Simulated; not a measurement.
Results of PBEsol (PAW) for LaCuSeO (P4/nmm, No. 129).

Numerical settings: plane-wave cutoff 520 eV, 8×8×4 k mesh (along the axes of the cell as run), Fermi–Dirac smearing 0.01 eV, no spin polarisation, scalar-relativistic PAW data made under PBE.

Cell (measured lattice):

```cif
data_Cu2La2O2Se2
_chemical_formula_sum 'Cu2 La2 Se2 O2'
_space_group_name_H-M_alt 'P4/nmm :1'
_space_group_IT_number 129
_space_group_name_Hall 'P 4ab 2ab -1ab'
_cell_length_a 4.06712
_cell_length_b 4.06712
_cell_length_c 8.79750
_cell_angle_alpha 90.000
_cell_angle_beta 90.000
_cell_angle_gamma 90.000
loop_
_space_group_symop_operation_xyz
  'x, y, z'
  '-y+1/2, x+1/2, z'
  '-x, -y, z'
  'y+1/2, -x+1/2, z'
  'x+1/2, -y+1/2, -z'
  '-y, -x, -z'
  '-x+1/2, y+1/2, -z'
  'y, x, -z'
  '-x+1/2, -y+1/2, -z'
  'y, -x, -z'
  'x+1/2, y+1/2, -z'
  '-y, x, -z'
  '-x, y, z'
  'y+1/2, x+1/2, z'
  'x, -y, z'
  '-y+1/2, -x+1/2, z'
loop_
_atom_site_label
_atom_site_type_symbol
_atom_site_symmetry_multiplicity
_atom_site_Wyckoff_symbol
_atom_site_fract_x
_atom_site_fract_y
_atom_site_fract_z
_atom_site_occupancy
Cu1 Cu 2 b 0.50000 0.50000 0.50000 1
La1 La 2 c 0.50000 0.00000 0.13980 1
Se1 Se 2 c 0.00000 0.50000 0.33020 1
O1 O 2 a 0.00000 0.00000 0.00000 1
```

Give the computed band gap.


* **band gap**: 1.45 eV

Note: cell and atoms aren't relaxed at this level (largest force component 0.25 eV/Å, pressure -3.8 GPa).

Spin–orbit coupling is not included.

Computed values are for the static lattice.

It cost very roughly 70 core-seconds of CPU time.

The program is an electronic-structure code.
